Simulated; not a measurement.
A made-up structure of C3H5N, singlet:

```
9
angstrom
C -0.1439 1.3736 -1.0856
C -0.0053 -1.8028 1.3482
C -0.0051 -0.7232 0.5368
N -0.0658 0.2259 -0.1997
H -0.7925 1.1738 -1.9432
H -0.5601 2.2352 -0.5565
H 0.8391 1.6646 -1.4664
H 0.1473 -1.5811 2.3734
H 0.6236 -2.5932 1.0265
```

It is relaxed with PBE-D4/def2-SVP and then PBE0-D4/def2-TZVP. Atoms count as bonded within 1.22 times the sum of their covalent radii (H–H: 0.88 Å). The end point is not checked to be a true minimum.

Problem. Does its bonding change? (A judgement: the text doesn't fix the answer.)

Solution. By the calculation: No: no bond forms or breaks.

Where it ends: The first stage lowers the energy by 0.66 eV in 20 steps. It ends as C₃H₅N (C=C=NC):
```xyz
9
angstrom
C -0.1657 1.2396 -0.9697
C 0.2943 -1.5439 1.2151
C -0.2509 -0.6202 0.4662
N -0.8288 0.2039 -0.2067
H -0.4533 1.1403 -2.0180
H -0.5230 2.2114 -0.6239
H 0.9246 1.2014 -0.8856
H 0.4761 -1.3580 2.2649
H 0.5640 -2.5016 0.7912
```

For scale, one of the runs: PBE0-D4/def2-TZVP relaxation, 154 basis functions, launched by `dft run in.yaml --threads 2 --pin off --events-out ev --progress --plain --max-ram 4352MiB`. Hardware: 2 CPU threads of an Arm Neoverse V2, shared host. Wall time about 22 s.
